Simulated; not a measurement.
The input, for the program:

```yaml
crystal:
  periodic: [false, false, false]
  atoms:
    - {symbol: Al, position_ang: [0.000000, 0.000000, 1.009500]}
    - {symbol: Al, position_ang: [0.000000, 0.000000, -1.009500]}
    - {symbol: H, position_ang: [0.000000, 0.000000, 2.584043]}
    - {symbol: H, position_ang: [0.000000, 0.000000, -2.584043]}
basis:
  gaussian: {orbitals: 6-31G}
magnetization: {spin_polarized: false, initial_magnetization: 2}
correlation: {method: fic_mrcisd_q, electrons: outside_noble_gas, active_space: {window: {electrons: 4, orbitals: 4}, states: [{multiplicity: 3, weights: [0]}]}}
scf: {lower_state_search: full}
```

```sh
$ dft run in.yaml --threads 1 --pin off --events-out ev --progress --plain --max-ram 2393MiB
```

**Question.** How does this run end?

**Answer.** Refused. The input was made wrong on purpose (impossible set of states or weights), so the run isn't a sound calculation of what was asked.
```
Error: set 0 asks for 1 states and needs as many positive weights; it has [0.0]
```

Cost: the run behind this (4 atoms in its input) lasted 0.03 s of wall time on one thread of Arm Neoverse N1. The host was shared with other jobs. The program was a development build.
